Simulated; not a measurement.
Isolated molecules relaxed with PBE0-D4/def2-TZVP; ΔE leaves out vibrations. CCSD(T)/CBS adds triple-zeta CCSD(T) − MP2 to the extrapolated MP2 energy (def2 sets, frozen cores). This one scheme is used for every species. One conformer a species, not always the lowest.

Consider the hydrogenolysis of a C–F bond: `FCCCF` + H₂ → `CCCF` + H–F.

`FCCCF`:

```xyz
11

F     1.190    0.478   -1.546
C     1.162    0.498   -0.160
C     0.157   -0.506    0.347
C    -1.260   -0.182   -0.057
F    -1.652    1.014    0.524
H     2.169    0.262    0.195
H     0.899    1.513    0.152
H     0.413   -1.500   -0.035
H     0.223   -0.550    1.439
H    -1.346   -0.069   -1.141
H    -1.953   -0.958    0.281
```

H₂:

Cartesian coordinates in Å:
```
H 0.129 0.349 -0.022
H -0.129 -0.349 0.022
```

`CCCF`:

```xyz
11

C     0.915    0.904    0.062
C    -0.502    0.359    0.081
C    -0.570   -1.125   -0.177
F     0.100   -1.819    0.819
H     1.530    0.412    0.818
H     0.928    1.977    0.264
H     1.387    0.740   -0.911
H    -0.979    0.568    1.044
H    -1.112    0.853   -0.684
H    -0.096   -1.385   -1.130
H    -1.604   -1.483   -0.186
```

H–F:

Z-matrix (Å, degrees):
```
F
H 1 0.920
```

```json
{"species": "`FCCCF`", "HF/def2-TZVPP energy (Eh)": "-316.10242"}
{"species": "H₂", "HF/def2-TZVPP energy (Eh)": "-1.13290"}
{"species": "`CCCF`", "HF/def2-TZVPP energy (Eh)": "-217.20672"}
{"species": "H–F", "HF/def2-TZVPP energy (Eh)": "-100.06520"}
```

Work out ΔE.

ΔE = (-217.20672) + (-100.06520) − (-316.10242) − (-1.13290) = -0.03660 Eh = -1.00 eV. CCSD(T)/CBS gives -1.06 eV.

Largest T1 diagnostic among the species: 0.010.

Leaving LDA and LC-ωPBE aside and taking each functional with its dispersion term where it has one, the values, not all of them listed here, spread over 0.19 eV, from PBE-QIDH to BLYP-D4. In def2-TZVPP, CCSD(T) changes the Hartree–Fock value by −0.03 eV (the triples alone add +0.02 eV) and MP2 changes it by −0.10 eV. From r2SCAN to r2SCAN0 (25 % exact exchange), in def2-TZVPP and without D4, ΔE moves by −0.07 eV.

Wall-clock times of runs on species here (2 to 11 atoms): BLYP-D4/def2-TZVPP single point (4 runs), 0.1 to 1.8 s each on 2 to 4 threads; LC-wPBE/def2-TZVPP single point (2 runs), 1.6 to 2.2 s each on 4 threads; PBE0-D4/def2-TZVP relaxation (4 runs), 0.15 to 16 s each on 2 to 4 threads; PBE0-D4/def2-TZVP vibrational analysis (4 runs), 0.15 s to 2.1 min each on 2 to 4 threads. They ran on Arm Neoverse V1 or Intel Xeon Platinum 8175M (where recorded). Some hosts were shared, so the times are rough. The program was a development build.
